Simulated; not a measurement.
# HBS (SMILES B=S): levels of theory compared

We compute a comparison of 6 runs (BHLYP/STO-3G, CAM-B3LYP/STO-3G, PBE/STO-3G, r2SCAN/STO-3G, UMP2/STO-3G, FCI/STO-3G) of HBS. 

The calculation is run with an electronic-structure code.

63 further runs of the same task are left out: 8 that didn't finish, 55 set aside as unsound or not needed.

## Step 1: The molecule

HBS: 3 atoms, total charge 0, spin state singlet. SMILES: `B=S`. The S2–B1 distance was set to 3.196 Å, away from the relaxed value. At this shape a bond of the SMILES string is far longer than usual.

Bond lengths: B1–H3 1.175 Å. A long bond or contact: B1–S2 3.196 Å.

## Step 2: A single-point energy at BHLYP/STO-3G (run 1)

File run.yaml:

```yaml
crystal:
  periodic: [false, false, false]
  atoms:
    - {symbol: B, position_ang: [-0.476499, -0.176763, 1.662823]}
    - {symbol: S, position_ang: [0.399170, 0.147640, -1.393290]}
    - {symbol: H, position_ang: [-0.798349, -0.295283, 2.786603]}
basis:
  gaussian:
    orbitals: STO-3G
hamiltonian:
  xc: {name: BHLYP}
accuracy: high
```

The run is started by

```console
$ dft run run.yaml --threads 1 --pin off --max-ram 3480MiB --events-out events.jsonl --progress --plain --runs-dir runs
```

Log:

```text
Warning: RAYON_NUM_THREADS=1 ignored (pool sized by the plan → 1); use --threads N
Functional definition: BHLYP
  name "BHLYP"
  parameter a = 0.5
  exchange = (1 - a)*b88_x + a*exact_x
  correlation = lyp_c
223 factors; integrals over basis functions are off by at most 4.9e-8 eV
mean field evaluation 1: about -11375.2816 eV, gradient 4.2e1 eV
mean field evaluation 2: about -11234.7313 eV, gradient 5.8e1 eV
mean field evaluation 4: about -11372.6353 eV, gradient 4.4e1 eV
mean field evaluation 8: about -11389.0960 eV, gradient 1.7e-1 eV
mean field evaluation 16: about -11389.0418 eV, gradient 5.5e-1 eV
mean field -11389.09650145 eV, -418.5415766215 hartree, gradient 1.6e-8 eV, S^2 0.000000; 2 other end points of the search recorded, 0 dependent functions left out
reference -11389.09651897 eV, -418.5415772653 hartree; 11, 11 occupied and 4, 4 virtual orbitals, 223 factors
Total energy: -11389.09651897 eV, -418.5415772653 hartree
```

Run time: 0.66 s. Hardware: 1 thread of Arm Neoverse V1, shared host.

## Step 3: A single-point energy at CAM-B3LYP/STO-3G (run 2)

run.yaml: that of step 2 with these lines changed.

```diff
@@ -1 +1,4 @@
+basis:
+  gaussian:
+    orbitals: STO-3G
 crystal:
@@ -6,7 +9,4 @@
     - {symbol: H, position_ang: [-0.798349, -0.295283, 2.786603]}
-basis:
-  gaussian:
-    orbitals: STO-3G
 hamiltonian:
-  xc: {name: BHLYP}
+  xc: {name: CAM-B3LYP}
 accuracy: high
```

The run is started by

```console
$ dft run run.yaml --threads 1 --pin off --max-ram 3480MiB --events-out events.jsonl --progress --plain --runs-dir runs
```

Log:

```text
Warning: RAYON_NUM_THREADS=1 ignored (pool sized by the plan → 1); use --threads N
Functional definition: CAM-B3LYP
  name "CAM-B3LYP"
  parameter alpha = 0.19
  parameter beta = 0.46
  parameter omega = 0.33/bohr
  parameter ac = 0.81
  exchange = (1 - alpha - beta)*b88_x + beta*b88_x_sr(omega) + alpha*exact_x + beta*exact_x_lr(omega)
  correlation = (1 - ac)*vwn5_c + ac*lyp_c
223 factors; integrals over basis functions are off by at most 4.9e-8 eV
120 factors; integrals over basis functions are off by at most 1.8e-9 eV
mean field evaluation 1: about -11373.9554 eV, gradient 4.2e1 eV
mean field evaluation 2: about -11233.4988 eV, gradient 6.1e1 eV
mean field evaluation 4: about -11368.6948 eV, gradient 4.6e1 eV
mean field evaluation 8: about -11387.8544 eV, gradient 2.3e-1 eV
mean field evaluation 16: about -11387.8451 eV, gradient 1.0e-8 eV
mean field -11387.84509950 eV, -418.4955884481 hartree, gradient 1.0e-8 eV, S^2 0.000000; 2 other end points of the search recorded, 0 dependent functions left out
reference -11387.84511191 eV, -418.4955889042 hartree; 11, 11 occupied and 4, 4 virtual orbitals, 223 factors
Total energy: -11387.84511191 eV, -418.4955889042 hartree
```

Run time: 0.83 s. Hardware: 1 thread of Arm Neoverse V1, shared host.

Runs 3 to 4 aren't shown in full; the table further down has their settings and results.

## Step 4: The energy at UMP2/STO-3G (run 5)

File in.yaml:

```yaml
basis:
  gaussian:
    orbitals: STO-3G
crystal:
  periodic: [false, false, false]
  atoms:
    - symbol: B
      position_ang: [-0.476499, -0.176763, 1.662823]
    - symbol: S
      position_ang: [0.399170, 0.147640, -1.393290]
    - symbol: H
      position_ang: [-0.798349, -0.295283, 2.786603]
magnetization:
  spin_polarized: true
  initial_magnetization: 0
correlation:
  method: mp2
  frozen_orbitals: {B: 1, H: 0, S: 5}
accuracy: high
```

The run is started by

```console
$ dft run in.yaml --threads 1 --pin off --max-ram 3480MiB --events-out events.jsonl --progress --plain --runs-dir runs
```

Log, shortened:

```text
Warning: RAYON_NUM_THREADS=1 ignored (pool sized by the plan → 1); use --threads N
Functional definition: HF
  name "HF"
[...]
223 factors; integrals over basis functions are off by at most 4.9e-8 eV
[...]
mean field -11371.21956399 eV, -417.8846112873 hartree, gradient 1.0e-8 eV, S^2 1.966546; 20 other end points of the search recorded, 0 dependent functions left out
6 core orbitals not correlated: weight in the atoms' cores, before any rotation towards them, 1.000 or more for the frozen orbitals, at most 0.000 for the correlated occupied ones
reference -11371.21956399 eV, -417.8846112873 hartree; 5, 5 occupied and 4, 4 virtual orbitals, 223 factors
second order -0.34946252 eV of doubles, -0.00000000 eV of singles
Total energy: -11371.56902651 eV, -417.8974537979 hartree
```

Run time: 1.1 s. Hardware: 1 thread of Arm Neoverse V1, shared host.

## Step 5: The energy at FCI/STO-3G (run 6)

File run.yaml:

```yaml
crystal:
  periodic: [false, false, false]
  atoms:
    - {symbol: B, position_ang: [-0.476499, -0.176763, 1.662823]}
    - {symbol: S, position_ang: [0.399170, 0.147640, -1.393290]}
    - {symbol: H, position_ang: [-0.798349, -0.295283, 2.786603]}
basis:
  gaussian:
    orbitals: STO-3G
magnetization:
  spin_polarized: false
  initial_magnetization: 0
correlation:
  method: fci
  frozen_orbitals: {B: 1, H: 0, S: 5}
accuracy: high
```

The run is started by

```console
$ dft run run.yaml --threads 1 --pin off --max-ram 3480MiB --events-out events.jsonl --progress --plain --runs-dir runs
```

Log, shortened:

```text
Warning: RAYON_NUM_THREADS=1 ignored (pool sized by the plan → 1); use --threads N
[... 2 set-up lines as earlier in the session ...]
[...]
223 factors; integrals over basis functions are off by at most 4.9e-8 eV
[...]
mean field -11368.83773916 eV, -417.7970808392 hartree, gradient 6.8e-9 eV, S^2 0.000000; 8 other end points of the search recorded, 0 dependent functions left out; unrestricted orbitals would lower it
[...]
determinant -11368.83773916 eV, -417.7970808392 hartree, with singles and doubles -11370.94027454 eV, -417.8743475893 hartree
determinant -11368.22355916 eV, -417.7745101403 hartree, with singles and doubles -11370.52737616 eV, -417.8591738535 hartree
determinant -11368.83773916 eV, -417.7970808392 hartree, with singles and doubles -11370.97617463 eV, -417.8756668930 hartree
determinant -11368.22355916 eV, -417.7745101403 hartree, with singles and doubles -11370.64945053 eV, -417.8636600039 hartree
unrestricted determinant -11370.62627645 eV, -417.8628083722 hartree, S^2 1.5230
6 core orbitals not correlated: weight in the atoms' cores, before any rotation towards them, 1.000 or more for the frozen orbitals, at most 0.000 for the correlated occupied ones
reference -11368.83773916 eV, -417.7970808392 hartree; 5, 5 occupied and 4, 4 virtual orbitals, 223 factors
state -11371.91875632 eV, -417.9103061313 hartree
Total energy: -11371.91875632 eV, -417.9103061313 hartree
```

Wall time 0.6 s (1 thread of Arm Neoverse V1, shared host).

## Step 6: Overview of the runs

```csv
run,level,frozen core orbitals,energy (Eh),wall time
1,BHLYP/STO-3G,–,-418.541577,0.66 s
2,CAM-B3LYP/STO-3G,–,-418.495589,0.83 s
3,PBE/STO-3G,–,-418.305115,1.2 s
4,r2SCAN/STO-3G,–,-418.487310,2.9 s
5,UMP2/STO-3G,6,-417.897454,1.1 s
6,FCI/STO-3G,6,-417.910306,0.6 s
```

## Step 7: Summary of results

```
                                          quantity          value
                               run 6: total energy  -417.91031 Eh
run 6: correlation energy (6 core orbitals frozen)     -113.2 mEh
```

In words: Against full CI in this basis: UMP2 +12.9 mEh. Totals of different functionals can't be ranked against each other. In runs 1, 2, 3, 4, 5, 6 the basis is minimal, so the values are rough. Spin contamination of the reference: run 5 ⟨S²⟩ = 1.97. Where it is this large, the reference is a mixture of spin states, and values that rest on it are in doubt. All runs together took 7.2 s, the longest 2.9 s.
